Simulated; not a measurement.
Polycrystal shear modulus (GPa) of solids drawn from the class of elemental solids other than molecular ones, at two levels: PBE (plane waves, PAW), and r²SCAN+rVV10 (PAW).

```csv
solid,PBE,r²SCAN+rVV10,shift (%)
hcp Zn,41.8,56.0,+34
hcp Mg,20.1,24.2,+20
body-centred tetragonal In,5.00,5.13,+2.6
hcp Ti,47.4,52.4,+10.5
hcp Zr,34.4,40.9,+18.9
hcp Hf,56.2,62.4,+11.0
fcc Cu,52.4,62.2,+18.7
diamond-structure Si,62.3,68.2,+9.5
hcp Ru,197,217,+10.2
diamond,518,550,+6.2
```

The shifts run from +2.6 % to +34 %, with a median of +10.8 %.

Of 10 rows, r²SCAN+rVV10 is the larger in 10 and the smaller in 0. Indium's rise is too small to settle its sign: it is about as large as the stress left in the relaxed cells (some 0.1 GPa).

The program's runs of these crystals have no spin polarisation. Meta-GGAs and exact exchange favour moments, which can bear on hcp Ti.

Spin–orbit coupling is left out, also for the solids with elements from indium on (body-centred tetragonal In, hcp Hf); its size isn't shown.

Each level is taken at its own relaxed cell. The program's density-functional and Hartree–Fock values are scalar-relativistic unless marked +SOC, with PAW data made under PBE.

The program is a quantum-chemistry and plane-wave code.
